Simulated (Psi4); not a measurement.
# Si2NH6 (SMILES N[SiH][SiH3]): UMP2/aug-pcseg-2 (density fitting, density fitting for correlation, sweep point 3), part 2 of 2

Psi4 1.11.

### 3 The singlet anion

Input file input.inp:

```
memory 1600 mb

molecule molecule1 {
  -1 1
  N     -0.800100     0.840300    -1.401300
  Si    -0.412600     0.902100     0.278900
  Si     0.627800    -1.077000     0.962500
  H     -1.356700     0.089900    -1.777700
  H     -0.920900     1.689300    -1.930000
  H      0.461600     2.102100     0.448200
  H      1.938500    -1.353900     0.307200
  H     -0.282400    -2.217000     0.659800
  H      0.833300    -1.021900     2.435300
  units angstrom
  symmetry c1
}

set globals {
  reference rhf
  puream true
  scf_type df
  num_frozen_docc 11
}

energy('mp2/aug-pcseg-2')
```

Launch:

```
$ psi4 -n 1 input.inp input.out
```

input.out:

```text
Psi4 1.11 release

   => Loading Basis Set <=

    Name: AUG-PCSEG-2
    Role: ORBITAL
    Keyword: BASIS

         ---------------------------------------------------------
                                   SCF
                              RHF Reference
                        1 Threads,   1525 MiB Core
         ---------------------------------------------------------

  ==> Geometry <==

    Molecular point group: c1
    Full point group: C1

    Geometry (in Angstrom), charge = -1, multiplicity = 1:

       Center              X                  Y                   Z               Mass
    ------------   -----------------  -----------------  -----------------  -----------------
         N           -0.740832555944     0.759296880870    -1.601973530887    14.003074004430
         SI          -0.353332555944     0.821096880870     0.078226469113    27.976926534650
         SI           0.687067444056    -1.158003119130     0.761826469113    27.976926534650
         H           -1.297432555944     0.008896880870    -1.978373530887     1.007825032230
         H           -0.861632555944     1.608296880870    -2.130673530887     1.007825032230
         H            0.520867444056     2.021096880870     0.247526469113     1.007825032230
         H            1.997767444056    -1.434903119130     0.106526469113     1.007825032230
         H           -0.223132555944    -2.298003119130     0.459126469113     1.007825032230
         H            0.892567444056    -1.102903119130     2.234626469113     1.007825032230

  Running in c1 symmetry.

  Rotational constants: A =      0.55017  B =      0.11088  C =      0.09730 [cm^-1]
  Rotational constants: A =  16493.80444  B =   3324.15212  C =   2917.10839 [MHz]
  Nuclear repulsion =  142.943163932594928

  Charge       = -1
  Multiplicity = 1
  Electrons    = 42
  Nalpha       = 21
  Nbeta        = 21

  ==> Algorithm <==

  SCF Algorithm Type is DF.
  DIIS enabled.
  MOM disabled.
  Fractional occupation disabled.
  Guess Type is SAD.
  Energy threshold   = 1.00e-08
  Density threshold  = 1.00e-08
  Integral threshold = 1.00e-12

  ==> Primary Basis <==

  Basis Set: AUG-PCSEG-2
    Blend: AUG-PCSEG-2
    Number of shells: 100
    Number of basis functions: 284
    Number of Cartesian functions: 323
    Spherical Harmonics?: true
    Max angular momentum: 3

   => Loading Basis Set <=

    Name: (AUG-PCSEG-2 AUX)
    Role: JKFIT
    Keyword: DF_BASIS_SCF

  ==> Integral Setup <==

  DFHelper Memory: AOs need 0.275 GiB; user supplied 1.118 GiB.
  SCF_SUBTYPE=INCORE selected. In-core MEM_DF algorithm will be used.
  Using in-core AOs.

  ==> MemDFJK: Density-Fitted J/K Matrices <==

    J tasked:                   Yes
    K tasked:                   Yes
    wK tasked:                   No
    Memory [MiB]:              1144
    Algorithm:                 Core
    Schwarz Cutoff:           1E-12
    Mask sparsity (%):       3.0029
    Fitting Condition:        1E-10

   => Auxiliary Basis Set <=

  Basis Set: (AUG-PCSEG-2 AUX)
    Blend: DEF2-UNIVERSAL-JKFIT
    Number of shells: 137
    Number of basis functions: 441
    Number of Cartesian functions: 523
    Spherical Harmonics?: true
    Max angular momentum: 4

  Minimum eigenvalue in the overlap matrix is 2.5701585025E-05.
  Reciprocal condition number of the overlap matrix is 1.9570481218E-06.
    Using symmetric orthogonalization.

  ==> Pre-Iterations <==

  SCF Guess: Superposition of Atomic Densities via on-the-fly atomic UHF (no occupation information).

   -------------------------
    Irrep   Nso     Nmo
   -------------------------
     A        284     284
   -------------------------
    Total     284     284
   -------------------------

  ==> Iterations <==

                           Total Energy        Delta E     RMS |[F,P]|

   @DF-RHF iter SAD:  -634.97762274163529   -6.34978e+02   0.00000e+00
   @DF-RHF iter   1:  -635.60470799660709   -6.27085e-01   2.05926e-03 ADIIS/DIIS
   @DF-RHF iter   2:  -635.74230592433605   -1.37598e-01   1.31555e-03 ADIIS/DIIS
   @DF-RHF iter   3:  -635.80939525833992   -6.70893e-02   1.75411e-04 ADIIS/DIIS
   @DF-RHF iter   4:  -635.81265263527871   -3.25738e-03   5.48674e-05 DIIS
   @DF-RHF iter   5:  -635.81308509997780   -4.32465e-04   1.74174e-05 DIIS
   @DF-RHF iter   6:  -635.81317207716575   -8.69772e-05   6.64095e-06 DIIS
   @DF-RHF iter   7:  -635.81319546057716   -2.33834e-05   3.10082e-06 DIIS
   @DF-RHF iter   8:  -635.81320161796032   -6.15738e-06   1.26475e-06 DIIS
   @DF-RHF iter   9:  -635.81320284811886   -1.23016e-06   4.83901e-07 DIIS
   @DF-RHF iter  10:  -635.81320304683845   -1.98720e-07   1.90367e-07 DIIS
   @DF-RHF iter  11:  -635.81320307634246   -2.95040e-08   7.32631e-08 DIIS
   @DF-RHF iter  12:  -635.81320308031491   -3.97245e-09   2.86620e-08 DIIS
   @DF-RHF iter  13:  -635.81320308081627   -5.01359e-10   9.23196e-09 DIIS
  Energy and wave function converged.

  ==> Post-Iterations <==

    Orbital Energies [Eh]
    ---------------------

    Doubly Occupied:

       1A    -68.534081     2A    -68.499843     3A    -15.355345
       4A     -5.929814     5A     -5.892736     6A     -4.036906
       7A     -4.036790     8A     -4.036203     9A     -3.999755
      10A     -3.999373    11A     -3.998820    12A     -0.961003
      13A     -0.561978    14A     -0.493961    15A     -0.481908
      16A     -0.340263    17A     -0.318799    18A     -0.317666
      19A     -0.265119    20A     -0.221946    21A     -0.022238

    Virtual:

      22A      0.111586    23A      0.114612    24A      0.123526
      25A      0.130465    26A      0.134899    27A      0.137099
      28A      0.146206    29A      0.151205    30A      0.156293
      31A      0.160414    32A      0.163012    33A      0.171985
      34A      0.206592    35A      0.213984    36A      0.221682
      37A      0.235926    38A      0.243263    39A      0.250537
      40A      0.271998    41A      0.272503    42A      0.281191
      43A      0.288006    44A      0.291364    45A      0.295663
      46A      0.301243    47A      0.303054    48A      0.304748
      49A      0.310837    50A      0.313526    51A      0.322372
      52A      0.327142    53A      0.331472    54A      0.332932
      55A      0.335419    56A      0.346325    57A      0.356421
      58A      0.361401    59A      0.361431    60A      0.372966
      61A      0.377194    62A      0.390813    63A      0.397548
      64A      0.400905    65A      0.403715    66A      0.416682
      67A      0.426006    68A      0.431278    69A      0.436171
      70A      0.443435    71A      0.451581    72A      0.455952
      73A      0.460723    74A      0.473362    75A      0.484884
      76A      0.491686    77A      0.500967    78A      0.507587
      79A      0.514097    80A      0.525573    81A      0.535447
      82A      0.542349    83A      0.549552    84A      0.554069
      85A      0.562062    86A      0.565214    87A      0.567894
      88A      0.576680    89A      0.585063    90A      0.586534
      91A      0.590522    92A      0.599010    93A      0.609599
      94A      0.611614    95A      0.612538    96A      0.617387
      97A      0.620517    98A      0.624610    99A      0.628007
     100A      0.631977   101A      0.640045   102A      0.647276
     103A      0.651943   104A      0.653838   105A      0.667739
     106A      0.673971   107A      0.676607   108A      0.680840
     109A      0.688862   110A      0.698378   111A      0.702283
     112A      0.705257   113A      0.709315   114A      0.715464
     115A      0.724939   116A      0.727464   117A      0.735241
     118A      0.740971   119A      0.742802   120A      0.750948
     121A      0.766287   122A      0.775614   123A      0.784955
     124A      0.799855   125A      0.801109   126A      0.806068
     127A      0.812454   128A      0.824775   129A      0.841158
     130A      0.864254   131A      0.871946   132A      0.892891
     133A      0.907682   134A      0.934785   135A      0.944105
     136A      0.956967   137A      0.973043   138A      0.997066
     139A      1.005133   140A      1.020419   141A      1.021669
     142A      1.032592   143A      1.059447   144A      1.071649
     145A      1.077733   146A      1.090201   147A      1.114595
     148A      1.128464   149A      1.152224   150A      1.164546
     151A      1.181116   152A      1.206682   153A      1.222370
     154A      1.267207   155A      1.309631   156A      1.341433
     157A      1.369834   158A      1.393734   159A      1.402042
     160A      1.443820   161A      1.448897   162A      1.458039
     163A      1.510022   164A      1.536987   165A      1.561219
     166A      1.582488   167A      1.595649   168A      1.616831
     169A      1.669912   170A      1.780714   171A      1.805398
     172A      1.825763   173A      1.835586   174A      1.863570
     175A      1.905192   176A      1.923955   177A      1.952768
     178A      1.973017   179A      2.001962   180A      2.021253
     181A      2.033754   182A      2.057368   183A      2.068919
     184A      2.119789   185A      2.164100   186A      2.194877
     187A      2.215453   188A      2.220307   189A      2.226537
     190A      2.300282   191A      2.330338   192A      2.345342
     193A      2.349420   194A      2.390232   195A      2.415962
     196A      2.449872   197A      2.478380   198A      2.505808
     199A      2.529920   200A      2.570315   201A      2.611321
     202A      2.623859   203A      2.641808   204A      2.656023
     205A      2.696426   206A      2.740526   207A      2.836171
     208A      2.881474   209A      2.941433   210A      3.534265
     211A      3.644157   212A      3.753628   213A      3.771735
     214A      3.799068   215A      3.900546   216A      3.934999
     217A      3.938910   218A      4.014691   219A      4.047029
     220A      4.065359   221A      4.120393   222A      4.148380
     223A      4.217274   224A      4.263997   225A      4.291895
     226A      4.317917   227A      4.324091   228A      4.348226
     229A      4.381021   230A      4.392828   231A      4.420539
     232A      4.426961   233A      4.435536   234A      4.472595
     235A      4.494348   236A      4.631682   237A      4.647357
     238A      4.658582   239A      4.691968   240A      4.744021
     241A      4.802417   242A      4.814988   243A      4.817582
     244A      4.869917   245A      4.898106   246A      4.955390
     247A      5.017954   248A      5.029276   249A      5.035071
     250A      5.047527   251A      5.057505   252A      5.108284
     253A      5.112713   254A      5.158094   255A      5.167079
     256A      5.173468   257A      5.204911   258A      5.238912
     259A      5.257620   260A      5.278091   261A      5.298990
     262A      5.401591   263A      5.407254   264A      5.411671
     265A      5.511830   266A      5.683315   267A      5.704155
     268A      5.717968   269A      5.744527   270A      5.762871
     271A      5.795111   272A      5.935787   273A      5.986615
     274A      6.261691   275A      6.302249   276A      6.320053
     277A      6.433088   278A      6.547856   279A      6.941680
     280A      7.093949   281A      7.325507   282A      7.581703
     283A     15.784839   284A     16.036240

    Final Occupation by Irrep:
              A
    DOCC [    21 ]
    NA   [    21 ]
    NB   [    21 ]

  @DF-RHF Final Energy:  -635.81320308081627

   => Energetics <=

    Nuclear Repulsion Energy =            142.9431639325949277
    One-Electron Energy =               -1172.9036284158273702
    Two-Electron Energy =                 394.1472614024161771
    Total Energy =                       -635.8132030808162654

Computation Completed

Properties will be evaluated at   0.000000,   0.000000,   0.000000 [a0]

Properties computed using the SCF density matrix

 Multipole Moments:

 ------------------------------------------------------------------------------------
     Multipole            Electronic (a.u.)      Nuclear  (a.u.)        Total (a.u.)
 ------------------------------------------------------------------------------------

 L = 1.  Multiply by 2.5417464519 to convert [e a0] to [Debye]
 Dipole X            :         -0.2607556            0.9740881            0.7133325
 Dipole Y            :          0.4755940           -1.1321876           -0.6565936
 Dipole Z            :         -0.3926888           -0.9719141           -1.3646028
 Magnitude           :                                                    1.6739472

 ------------------------------------------------------------------------------------

	total time  =          4 seconds =       0.07 minutes

  //>>>>>>>>>>>>>>>>>>>>>>>>>>>>>>>>>>>//
  //               DFMP2               //
  //<<<<<<<<<<<<<<<<<<<<<<<<<<<<<<<<<<<//

   => Loading Basis Set <=

    Name: (AUG-PCSEG-2 AUX)
    Role: RIFIT
    Keyword: DF_BASIS_MP2

	 --------------------------------------------------------
	                          DF-MP2
	      2nd-Order Density-Fitted Moller-Plesset Theory
	              RMP2 Wavefunction,   1 Threads

	 --------------------------------------------------------

   => Auxiliary Basis Set <=

  Basis Set: (AUG-PCSEG-2 AUX)
    Blend: DEF2-TZVPPD-RI
    Number of shells: 178
    Number of basis functions: 604
    Number of Cartesian functions: 739
    Spherical Harmonics?: true
    Max angular momentum: 4

	 --------------------------------------------------------
	                 NBF =   284, NAUX =   604
	 --------------------------------------------------------
	   CLASS    FOCC     OCC    AOCC    AVIR     VIR    FVIR
	   PAIRS      11      21      10     263     263       0
	 --------------------------------------------------------

	-----------------------------------------------------------
	 ==================> DF-MP2 Energies <====================
	-----------------------------------------------------------
	 Reference Energy          =    -635.8132030808162654 [Eh]
	 Singles Energy            =      -0.0000000000000000 [Eh]
	 Same-Spin Energy          =      -0.0982029475841575 [Eh]
	 Opposite-Spin Energy      =      -0.3883168438784369 [Eh]
	 Correlation Energy        =      -0.4865197914625944 [Eh]
	 Total Energy              =    -636.2997228722788350 [Eh]
	-----------------------------------------------------------
	 ================> DF-SCS-MP2 Energies <==================
	-----------------------------------------------------------
	 SCS Same-Spin Scale       =       0.3333333333333333 [-]
	 SCS Opposite-Spin Scale   =       1.2000000000000000 [-]
	 SCS Same-Spin Energy      =      -0.0327343158613858 [Eh]
	 SCS Opposite-Spin Energy  =      -0.4659802126541243 [Eh]
	 SCS Correlation Energy    =      -0.4987145285155101 [Eh]
	 SCS Total Energy          =    -636.3119176093317719 [Eh]
	-----------------------------------------------------------

	total time  =          1 seconds =       0.02 minutes

    Psi4 run time: 0:00:04.81
```

It took 5.7 s on 1 thread of Intel Xeon 6975P-C (Granite Rapids), shared host; peak memory 0.61 GiB.

### 4 Results

What follows sums up all 2 parts.

At UMP2/aug-pcseg-2 (density fitting, density fitting for correlation, sweep point 3), 11 core orbitals frozen:

| quantity | value |
| --- | --- |
| doublet Si2NH6: total energy | -636.28160 Eh |
| doublet Si2NH6: HOMO energy (Hartree–Fock orbitals) (highest over α and β) | -7.95 eV |
| doublet Si2NH6: LUMO energy (Hartree–Fock orbitals) (lowest over α and β) | 0.57 eV |
| doublet Si2NH6: correlation energy (11 core orbitals frozen) | -447.9 mEh |
| doublet Si2NH6: ⟨S²⟩ of the reference determinant | 0.761 |
| singlet anion: total energy | -636.29972 Eh |
| singlet anion: HOMO energy (Hartree–Fock orbitals) | -0.61 eV |
| singlet anion: LUMO energy (Hartree–Fock orbitals) | 3.04 eV |
| singlet anion: HOMO–LUMO gap (to an unbound level, set by the basis) | 3.64 eV |
| singlet anion: correlation energy (11 core orbitals frozen) | -486.5 mEh |
| vertical electron affinity (to the singlet anion) | 0.493 eV |

**Reading.** At fixed nuclei the extra electron is bound by 0.49 eV (47.6 kJ/mol).
